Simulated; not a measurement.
Input for the program: R-CCSD(T)/aug-cc-pVDZ on CH5N (SMILES CN) with ghost functions, monomers drawn apart or pushed together.

Input:
```yaml
crystal:
  periodic: [false, false, false]
  atoms:
    - {symbol: C, position_ang: [-0.28997892, -0.87923188, 3.75894182]}
    - {symbol: N, position_ang: [0.10048432, 0.47023149, 3.35410162]}
    - {symbol: H, position_ang: [0.43377147, -1.59388472, 3.36437586]}
    - {symbol: H, position_ang: [-1.25673961, -1.11976492, 3.31419046]}
    - {symbol: H, position_ang: [-0.36556037, -1.03382481, 4.84284484]}
    - {symbol: H, position_ang: [1.00556465, 0.71717218, 3.73546523]}
    - {symbol: H, position_ang: [-0.56329726, 1.15738943, 3.68998270]}
basis:
  gaussian:
    orbitals: aug-cc-pVDZ
    ghost_atoms:
      - {symbol: Ge, position_ang: [0.10564829, 0.26755293, 0.49318717]}
      - {symbol: H, position_ang: [0.53967548, 1.70022514, 0.82415899]}
      - {symbol: H, position_ang: [-1.31361809, -0.01192895, 1.00408223]}
      - {symbol: H, position_ang: [1.09898156, -0.75566073, 1.05850432]}
      - {symbol: H, position_ang: [0.09336918, 0.11522221, -1.04620297]}
magnetization: {spin_polarized: false}
correlation: {method: ccsd_t, electrons: outside_noble_gas}
scf: {lower_state_search: off}
```

Output:

```
WARN dft: RAYON_NUM_THREADS=2 ignored (pool sized by the plan → 2); use --threads N
Functional definition: HF
these checks for a lower state are left out or cut short: stability, starts, cluster_reference, orbital_swaps, neighbouring_geometries, increment
integrals: 0.49 GiB planned
1416 factors; integrals over basis functions are off by at most 9.1e-4 eV
mean field: 0.41 GiB planned
mean field evaluation 1: about -2588.9620 eV, gradient 3.2e1 eV
mean field evaluation 2: about -2588.9622 eV, gradient 3.2e1 eV
mean field evaluation 4: about -2591.3477 eV, gradient 2.6e0 eV
mean field evaluation 8: about -2591.3720 eV, gradient 1.8e-4 eV
mean field -2591.37199406 eV, -95.2311642865 hartree, gradient 2.3e-6 eV, S^2 0.000000; 0 other end points of the search recorded, 0 dependent functions left out
2 core orbitals not correlated
reference -2591.37199406 eV, -95.2311642865 hartree; 7, 7 occupied and 154, 154 virtual orbitals, 1416 factors
second order -9.34168783 eV of doubles, -0.00000000 eV of singles
coupled cluster: 1.72 GiB planned
cycle   1  -9.85333903 eV  change   -5.1e-1 eV  update   6.0e-2
cycle   2  -10.09815811 eV  change   -2.4e-1 eV  update   1.8e-2
cycle   3  -10.13959350 eV  change   -4.1e-2 eV  update   7.0e-3
cycle   4  -10.13906852 eV  change    5.2e-4 eV  update   1.8e-3
cycle   5  -10.13915144 eV  change   -8.3e-5 eV  update   7.0e-4
cycle   6  -10.13923199 eV  change   -8.1e-5 eV  update   2.4e-4
cycle   7  -10.13915651 eV  change    7.5e-5 eV  update   9.6e-5
cycle   8  -10.13913996 eV  change    1.7e-5 eV  update   3.7e-5
cycle   9  -10.13913938 eV  change    5.8e-7 eV  update   1.5e-5
perturbative correction -0.29220391 eV, -0.0107382956 hartree
Total energy: -2601.80333734 eV, -95.6145090818 hartree
Checks for a lower state left out: stability, starts, cluster_reference, orbital_swaps, neighbouring_geometries, increment
```

Self-consistency was reached.

Cost: roughly 17 core-seconds.
